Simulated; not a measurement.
Cartesian coordinates in Å:
```
N -0.6243 0.6573 0.5630
C -0.0417 -0.1603 -0.1796
O 1.2561 -0.4176 -0.1705
F -0.6134 -0.9151 -1.1069
H -1.6209 0.6916 0.3825
H 1.6443 0.1442 0.5117
```

The species carries charge 0 and has multiplicity 1.

Problem. List the PBE/def2-TZVPP orbital energies in eV. (An estimate is asked.)

Solution. The calculation gave: Occupied: -661.10, -512.02, -380.18, -273.54, -31.83, -27.78, -22.75, -16.76, -14.18, -13.61, -12.53, -10.61, -10.33, -9.64, -7.21, -7.10. Lowest empty: -0.27, -0.07, 1.20, 2.30, 4.59, 4.99, 5.01, 5.66.
